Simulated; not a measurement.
**AlH5OSi: rigid torsion scan**

Wanted for AlH5OSi: a rigid torsion scan.

Computed with the Python package of the program. Level of theory: r2SCAN/6-31G*.

## 1. Starting point

Bond lengths: O1–Si2 1.687 Å, Si2–Al3 2.335 Å, O1–H4 1.028 Å, Si2–H5 1.484 Å, Si2–H6 1.483 Å, Al3–H7 1.651 Å, Al3–H8 1.555 Å. Angles: O1–Si2–Al3 106.9°, O1–Si2–H5 109.5°, O1–Si2–H6 111.4°, Al3–Si2–H5 109.6°, Al3–Si2–H6 109.9°, H5–Si2–H6 109.4°, Si2–O1–H4 99.9°, Si2–Al3–H7 117.3°, Si2–Al3–H8 119.7°, H7–Al3–H8 112.3°.

The script holds or builds the structure itself.

## 2. The code

File torsion_alh5osi.py:

```python
"""Rigid torsion scan of AlH5OSi."""

import dft as az
from ase import Atoms

atoms = Atoms(["O", "Si", "Al", "H", "H", "H", "H", "H"], positions=[
    (-1.6076, -0.0757, -0.7934),
    (-0.2395, 0.6794, -0.1588),
    (1.0203, -0.9757, 0.9025),
    (-2.0638, 0.7308, -1.2385),
    (0.5535, 1.2775, -1.2619),
    (-0.6063, 1.7364, 0.8142),
    (2.6315, -1.0453, 0.5488),
    (0.4042, -2.3845, 1.1312),
])

# start the scan from a relaxed geometry
first = az.Crystal.molecule_from_ase(atoms).calculation()
first = first.basis(gaussian="6-31G*").functional("r2SCAN")
first = first.relax(force_tolerance=0.02, max_steps=80)
atoms.positions = first.run().report["positions_ang"]

start = atoms.get_dihedral(2, 1, 0, 3)
energies = {}
for turn in range(0, 360, 40):
    turned = atoms.copy()
    turned.set_dihedral(2, 1, 0, 3, start + turn, indices=[0, 3])
    calc = (
        az.Crystal.molecule_from_ase(turned).calculation()
        .basis(gaussian="6-31G*")
        .functional("r2SCAN")
    )
    energies[round((start + turn) % 360)] = calc.run().report["free_energy_ev"]
floor = min(energies.values())
print("dihedral Al2-Si1-O0-H3 (deg)   E - E(min) (kcal/mol)")
for angle, e in sorted(energies.items()):
    print(f"{angle:8d} {23.060548 * (e - floor):14.3f}  " + "#" * int(30 * (e - floor) / max(max(energies.values()) - floor, 1e-9)))
```

## 3. What the engine is handed

The package turns the script's settings into the engine's input (first run):

```yaml
crystal:
  periodic: [false, false, false]
  atoms:
    - { symbol: O, position_ang: [-1.6076, -0.0757, -0.7934] }
    - { symbol: Si, position_ang: [-0.2395, 0.6794, -0.1588] }
    - { symbol: Al, position_ang: [1.0203, -0.9757, 0.9025] }
    - { symbol: H, position_ang: [-2.0638, 0.7308, -1.2385] }
    - { symbol: H, position_ang: [0.5535, 1.2775, -1.2619] }
    - { symbol: H, position_ang: [-0.6063, 1.7364, 0.8142] }
    - { symbol: H, position_ang: [2.6315, -1.0453, 0.5488] }
    - { symbol: H, position_ang: [0.4042, -2.3845, 1.1312] }
basis:
  gaussian:
    orbitals: "6-31G*"
hamiltonian:
  xc: r2scan
relax:
  f_tol: 0.02
  max_steps: 80
```

## 4. Launch

Started as:

```sh
$ python torsion_alh5osi.py
```

The log of the run:

```text
dihedral Al2-Si1-O0-H3 (deg)   E - E(min) (kcal/mol)
      20          1.267  ###################
      60          1.690  #########################
     100          1.915  #############################
     140          0.891  #############
     180          0.000
     220          0.923  ##############
     260          1.971  ##############################
     300          1.793  ###########################
     340          1.339  ####################
```

Run time: 67 s. Hardware: 1 thread of Arm Neoverse V2, shared host; peak memory 0.22 GiB.

## 5. Path of the relaxation of run 0

Relaxation path:

| step | energy from step 1 (eV) | largest force component (eV/Å) |
| --- | --- | --- |
| 1 | 0.0000 | 2.3451 |
| 2 | -0.4065 | 1.1829 |
| 3 | -0.4824 | 0.3372 |
| 4 | -0.5043 | 0.1576 |
| 5 | -0.4977 | 0.4037 |
| 6 | -0.5101 | 0.0270 |
| 7 | -0.5120 | 0.0093 |
| 8 | -0.5125 | 0.1499 |
| 9 | -0.5134 | 0.0676 |
| 10 | -0.5143 | 0.0076 |
| 11 | -0.5148 | 0.0644 |
| 12 | -0.5151 | 0.0323 |
| 13 | -0.5153 | 0.0158 |
| 14 | -0.5155 | 0.0092 |

Step 1 is the start. Step 5 was tried and not accepted.

Before: Bond lengths: O1–Si2 1.687 Å, Si2–Al3 2.335 Å, O1–H4 1.028 Å, Si2–H5 1.484 Å, Si2–H6 1.483 Å, Al3–H7 1.651 Å, Al3–H8 1.555 Å. Angles: O1–Si2–Al3 106.9°, O1–Si2–H5 109.5°, O1–Si2–H6 111.4°, Al3–Si2–H5 109.6°, Al3–Si2–H6 109.9°, H5–Si2–H6 109.4°, Si2–O1–H4 99.9°, Si2–Al3–H7 117.3°, Si2–Al3–H8 119.7°, H7–Al3–H8 112.3°.

After: Bond lengths: O1–Si2 1.679 Å, Si2–Al3 2.454 Å, O1–H4 0.968 Å, Si2–H5 1.504 Å, Si2–H6 1.504 Å, Al3–H7 1.599 Å, Al3–H8 1.595 Å. Angles: O1–Si2–Al3 109.1°, O1–Si2–H5 111.2°, O1–Si2–H6 111.3°, Al3–Si2–H5 110.9°, Al3–Si2–H6 110.6°, H5–Si2–H6 103.7°, Si2–O1–H4 114.6°, Si2–Al3–H7 118.3°, Si2–Al3–H8 123.0°, H7–Al3–H8 118.7°.

Run 0 is this relaxation; the runs after it count from 1.

## 6. The runs side by side

From the records of these 9 runs:

```
run  turn (°)  energy from run 1 (eV)  SCF cycles  CPU time (s)
  1         0                  0.0000          16           2.6
  2        40                  0.0400          16           2.6
  3        80                  0.0855          16           2.6
  4       120                  0.0778          16           2.6
  5       160                  0.0581          16           2.6
  6       200                  0.0549          16           2.6
  7       240                  0.0733          16           2.6
  8       280                  0.0831          16           2.6
  9       320                  0.0386          16           2.6
```

## 7. Results

| quantity | value |
| --- | --- |
| runs compared | 9 |
| range of energy | 0.085 eV |
| lowest point, turn (°) | 0 |

What this shows: The lowest point lies at a turn of 0°, the highest 0.085 eV (8.2 kJ/mol) above it at 80°. The grid can miss the true lowest and highest points, and the rest of the molecule is held rigid. Run 0: The relaxation took 12 moves; the largest shift is 0.630 Å, of atom 7 (H). The scan is rigid and the energies are electronic, in a modest basis. With rigid groups the curve can differ much from the relaxed path, the start wasn't checked as a minimum of this torsion, and equivalent turns needn't return to the same energy.
